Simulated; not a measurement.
Basis-set extrapolation for C₄H₈O (`C=COCC`) (PBE0-D4/def2-TZVP geometry, frozen core). Multiplicity 1, RHF reference.

```csv
,def2-TZVPP,def2-QZVPP
HF,-231.052446,-231.063364
MP2 correlation,-0.911825,-0.973616
CCSD(T) correlation,-0.993138,not run
```

Energies in hartree. Use E(X) = E(∞) + A·exp(−7.88·√X) for Hartree–Fock and E(X) = E(∞) + B·X^(−2.97) for correlation, with X = 3 and 4, and add CCSD(T) minus MP2 of the smaller set to the MP2 limit.

Task: What is the CCSD(T) energy at the basis-set limit?

Result: HF limit: -231.063364 + (-0.010918) × 0.13774 = -231.06487. MP2 limit: -0.973616 + (-0.061791) × 0.74074 = -1.01939. Higher-order term: -0.993138 − (-0.911825) = -0.08131. Total: -232.16557 hartree, 315.0 kJ/mol below CCSD(T)/def2-TZVPP.

Wall times of runs on this molecule (13 atoms): PBE0-D4/def2-TZVPP single point, 2.7 s; CCSD(T)/def2-TZVPP single point, 3.4 min. They ran on 4 threads of Arm Neoverse V1. The hosts were shared, so the times are rough. The program was a development build.
